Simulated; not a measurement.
Pulling on the B1–H2 bond in BH (multiplicity 1 held). Energies count from the point at 1.233 Å.


R- and RO- levels are restricted; in cc, def2 and unpolarised 6-31G sets they are followed outwards from rest. Unrestricted levels (U-) break spin symmetry where that is lower. Full CI gives the lowest state of the spin. Curves can end on different states.

Frozen-core correlation.

Programs: an electronic-structure code. Each number belongs to the level named beside it.

Energies in kcal/mol.

| R (Å) | R-HF/cc-pVDZ | R-SCS-MP2/cc-pVDZ | U-CCSD(T)/cc-pVDZ | FCI/cc-pVDZ |
|---|---|---|---|---|
| 0.986 | 23.7 | 24.9 | 25.5 | 25.5 |
| 1.110 | 4.8 | 5.5 | 5.8 | 5.8 |
| 1.233 | 0.0 | 0.0 | 0.0 | 0.0 |
| 1.356 | 2.9 | 2.2 | 1.7 | 1.7 |
| 1.480 | 9.9 | 8.4 | 7.3 | 7.3 |
| 1.665 | 23.7 | 21.1 | 18.8 | 18.8 |
| 1.850 | 38.5 | 34.8 | 30.9 | 30.9 |
| 2.158 | 62.2 | 56.2 | 49.4 | 48.6 |
| 2.466 | 83.0 | 74.0 | 63.5 | 61.6 |
| 2.836 | 104.1 | 90.2 | 73.7 | 71.1 |
| 3.329 | 126.4 | 103.5 | 78.0 | 76.6 |
| 3.946 | 146.8 | 108.0 | 78.8 | 78.6 |
| 4.932 | 167.0 | 94.5 | 79.0 | 79.1 |

Doubts at one or more of the structures used: a restricted determinant that unrestricted orbitals would lower (R-HF/cc-pVDZ, R-SCS-MP2/cc-pVDZ); a spin-contaminated determinant (U-CCSD(T)/cc-pVDZ); T1 above 0.05 (U-CCSD(T)/cc-pVDZ).
